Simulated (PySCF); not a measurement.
Isomers of C5H10O, mass 86.073 u with the commonest isotopes. Computed with PBE0-D3(BJ)/def2-SVP geometry optimisation, gas phase in PySCF. One conformer each, none proved a minimum here; rigid rotors.

Problem. Order these by rotational constant C, smallest first.
A. `[CH3:1][CH2:2][C:3](=[O:4])[CH2:5][CH3:6]` with C1–C2–C3–O4 0°, C2–C3–C5–C6 -179°
B. `[CH2:1]=[CH:2][C@H:3]([OH:4])[CH2:5][CH3:6]` with C1–C2–C3–O4 -124°, C2–C3–O4–H 54°, C2–C3–C5–C6 -66° (1-penten-3-ol)
C. `[CH2:1]1[CH2:2][CH2:3][O:4][CH2:5][CH2:6]1` with C6–C1–C2–C3 51°, C1–C2–C3–O4 -56°, C2–C3–O4–C5 60°, C3–O4–C5–C6 -60°

Solution. A (1681 MHz), B (1888 MHz), C (2620 MHz).

Problem. Order these by out-of-plane moment Σ m c² = (Ia + Ib − Ic)/2, smallest first.
A. `[CH3:1][CH2:2][C:3](=[O:4])[CH2:5][CH3:6]` with C1–C2–C3–O4 0°, C2–C3–C5–C6 -179°
B. `[CH2:1]=[CH:2][C@H:3]([OH:4])[CH2:5][CH3:6]` with C1–C2–C3–O4 -124°, C2–C3–O4–H 54°, C2–C3–C5–C6 -66°
C. `[CH2:1]1[CH2:2][CH2:3][O:4][CH2:5][CH2:6]1` with C6–C1–C2–C3 51°, C1–C2–C3–O4 -56°, C2–C3–O4–C5 60°, C3–O4–C5–C6 -60°

Solution. A (6.23 u·Å²), C (12.88 u·Å²), B (13.53 u·Å²).

Problem. Order these by radius of gyration √(Σ m r²/M), largest first.
A. `[CH2:1]=[CH:2][C@H:3]([OH:4])[CH2:5][CH3:6]` with C1–C2–C3–O4 -124°, C2–C3–O4–H 54°, C2–C3–C5–C6 -66°
B. `[CH3:1][CH2:2][C:3](=[O:4])[CH2:5][CH3:6]` with C1–C2–C3–O4 0°, C2–C3–C5–C6 -179°
C. `[CH2:1]1[CH2:2][CH2:3][O:4][CH2:5][CH2:6]1` with C6–C1–C2–C3 51°, C1–C2–C3–O4 -56°, C2–C3–O4–C5 60°, C3–O4–C5–C6 -60°

Solution. B (1.888 Å), A (1.808 Å), C (1.546 Å).

```csv
SMILES,point group,Ia (u·Å²),Ib (u·Å²),Ic (u·Å²),κ,μa (D),μb (D),μc (D)
C=C[C@H](O)CC,C1,127.89,166.88,267.73,0.11,0.91,0.84,0.46
CCC(=O)CC,C2v,56.27,256.89,300.70,-0.92,0.00,2.59,0.00
C1CCOCC1,Cs,107.26,111.38,192.87,0.83,1.25,0.00,0.59
```

Cost: 3 timed runs behind this (PBE0-D3(BJ)/def2-SVP geometry optimisation; inputs of 16 atoms) took 40 to 80 s of wall time each, on one thread of Intel Xeon Platinum 8488C (where recorded). Some hosts were shared with other jobs, which can slow a run.
